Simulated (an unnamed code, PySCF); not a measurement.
Process, species as SMILES: [O]Cl -> Cl[O] as triplet, charge +1 + e-
Each species is optimised on its own at B3LYP-D3(BJ) (unnamed code; def2-TZVP, def2-SVP for the largest), one conformer.

Quantity: adiabatic ionisation energy (electronic energy difference), in eV. Frozen core in correlated methods unless marked; unrestricted references for open shells; no spin-orbit coupling. No relativistic terms. CBS marks a two-point X^-3 extrapolation of the correlation energy; Hartree-Fock from the larger set (for Q and 5 zeta extrapolated as (X+1)exp(-9√X)).

CCSD(T)/CBS(cc-pV(Q+d)Z,cc-pV(5+d)Z) (unnamed code) gives 10.86 eV.

**Question.** Another calculation gave 11.00 eV. Which level was it?
A) HF/def2-TZVPD (PySCF)
B) M06-L/def2-TZVPD (PySCF)
C) MN15/def2-TZVPD (PySCF)
D) r2SCAN0/def2-TZVPD (unnamed code)

**Answer.** C, MN15/def2-TZVPD (PySCF). The others give 10.54 (M06-L), 10.77 (r2SCAN0), 10.27 (HF) eV.
